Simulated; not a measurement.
Breaking the P1–H2 bond in PH3 (SMILES P) (multiplicity 1 held, fragments rigid). Energies count from the point at 1.419 Å.
Geometry at that point (charge 0, multiplicity 1):
```xyz
4

P     -0.00103     0.00010     0.12823
H     -0.48091     1.08788    -0.64594
H      1.19075    -0.12374    -0.63151
H     -0.69435    -0.96568    -0.64601
```

Restricted levels (R-, RO-) in cc, def2 and unpolarised 6-31G sets keep to the state of the molecule at rest. Active spaces are followed from a long bond inwards. Curves can end on different states.

Cores are frozen in the correlated methods.

Codes used: unnamed code (Gaussian basis) for Hartree–Fock, density functionals and correlated methods.

Q: Predict the energy at R = 4.540 Å from R-PBE/cc-pV(T+d)Z.

A: 115.8 kcal/mol

Doubts at one or more of the structures used: a restricted determinant that unrestricted orbitals would lower (R-PBE/cc-pV(T+d)Z).

The program is an electronic-structure code.
